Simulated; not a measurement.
`CCCF`, 11 atoms. Total charge 0; spin multiplicity 1. All runs use 4 threads of an Intel Xeon Platinum 8175M on a shared host. Correlated methods freeze the cores.

Problem. Give the basis size and wall time and peak host memory of each of these runs. RHF-MP2/def2-QZVPP energy; RHF-CCSD(T)/def2-SVP energy; RKS CAM-B3LYP-D4/def2-TZVPP energy; RKS B2PLYP (frozen core)/def2-TZVPP energy; RKS r2SCAN0-D4/def2-TZVPP energy; RKS PBE0-D4/def2-SVP energy; RHF-CCSD(T)/def2-TZVPP energy; RKS PBE0-D4/def2-TZVP frequencies; RKS PBE0-D4/def2-TZVP relaxation (5 steps); RKS ωB97M-V/def2-SVP energy; RKS r2SCAN-D4/def2-TZVPP energy and forces; RKS ωB97M-V/def2-QZVPP energy. (Estimate.)

Solution. The program gave: Other jobs shared the machine, so times are rough.

| level | job | functions | wall time | peak host memory (GiB) |
| --- | --- | --- | --- | --- |
| RKS PBE0-D4/def2-SVP | energy | 91 | 0.65 s | 0.4 |
| RKS CAM-B3LYP-D4/def2-TZVPP | energy | 222 | 1.7 s | 0.48 |
| RKS ωB97M-V/def2-SVP | energy | 91 | 1.9 s | 0.4 |
| RHF-CCSD(T)/def2-SVP | energy | 91 | 1.9 s | 0.4 |
| RKS r2SCAN0-D4/def2-TZVPP | energy | 222 | 2.1 s | 0.44 |
| RKS r2SCAN-D4/def2-TZVPP | energy and forces | 222 | 2.6 s | 0.27 |
| RKS B2PLYP (frozen core)/def2-TZVPP | energy | 222 | 3 s | 0.52 |
| RKS ωB97M-V/def2-QZVPP | energy | 438 | 8.5 s | 1.4 |
| RKS PBE0-D4/def2-TZVP | relaxation (5 steps) | 166 | 10 s | 0.36 |
| RHF-MP2/def2-QZVPP | energy | 438 | 13 s | 2.5 |
| RHF-CCSD(T)/def2-TZVPP | energy | 222 | 36 s | 3.8 |
| RKS PBE0-D4/def2-TZVP | frequencies | 166 | 71 s | 0.4 |
